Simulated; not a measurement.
A nudged elastic band was laid between two geometries of BF₂H (4 atoms, charge 0, multiplicity 1).

Method: RKS PBE-D4/def2-SVP.

```json
{"movable images": "9", "climbing image": "yes", "spring": "5.0 eV/Å²", "optimiser": "quadratic models (default)", "start path": "through a guess of the saddle point", "force threshold": "0.05 eV/Å", "iteration limit": "60", "end points": "relaxed"}
```

First end point:

```xyz
4
Properties=species:S:1:pos:R:3
B 0.313 0.000 0.141
F 0.357 0.000 1.465
H 1.330 0.000 -0.517
F -0.877 0.000 -0.440
```

Last end point:

```xyz
4
Properties=species:S:1:pos:R:3
B -0.059 -0.001 -0.739
F 1.184 0.000 1.501
H 1.325 0.000 0.553
F -1.327 0.000 -0.666
```

(1) What changes between the two ends?

(2) What energy profile does the band end with?

(3) What is the geometry of the highest image?

Answers

(1) Bonds broken: B1–F2, B1–H3. Bonds formed: F2–H3. BF2H becomes BF + FH.

(2) The forces met the threshold. The highest image is number 6 of 0 to 10, 4.29 eV above the first end and 0.28 eV above the last; the last end lies 4.02 eV above the first. Neighbouring images differ by up to 1.3 eV, so the band resolves the path poorly. A vibrational analysis at the climbing image gives one clearly imaginary mode, 939i cm⁻¹: a first-order saddle point. The orbitals stay closed-shell, which can raise the energy where a bond breaks towards radicals; this wasn't checked here.

| image | path coordinate (Å) | energy (eV) | B1–F2 (Å) | B1–H3 (Å) | F2–H3 (Å) |
| --- | --- | --- | --- | --- | --- |
| 0 | 0.00 | 0.00 | 1.32 | 1.21 | 2.21 |
| 1 | 0.20 | 0.19 | 1.32 | 1.21 | 2.02 |
| 2 | 0.40 | 0.79 | 1.34 | 1.20 | 1.82 |
| 3 | 0.60 | 1.82 | 1.43 | 1.20 | 1.63 |
| 4 | 0.80 | 3.08 | 1.57 | 1.22 | 1.46 |
| 5 | 1.01 | 4.00 | 1.73 | 1.28 | 1.30 |
| 6 | 1.21 | 4.29 | 1.89 | 1.39 | 1.14 |
| 7 | 1.39 | 4.18 | 2.06 | 1.56 | 1.02 |
| 8 | 1.58 | 4.07 | 2.27 | 1.73 | 0.97 |
| 9 | 1.77 | 4.03 | 2.45 | 1.85 | 0.96 |
| 10 | 1.95 | 4.02 | 2.56 | 1.89 | 0.96 |

(3) 
```xyz
4
Properties=species:S:1:pos:R:3
B 0.125 0.000 -0.476
F 0.831 0.000 1.277
H 1.318 0.000 0.246
F -1.151 0.000 -0.398
```

Run time: 48 s on 1 thread of Arm Neoverse V1, on a shared host, peak memory 0.091 GiB.
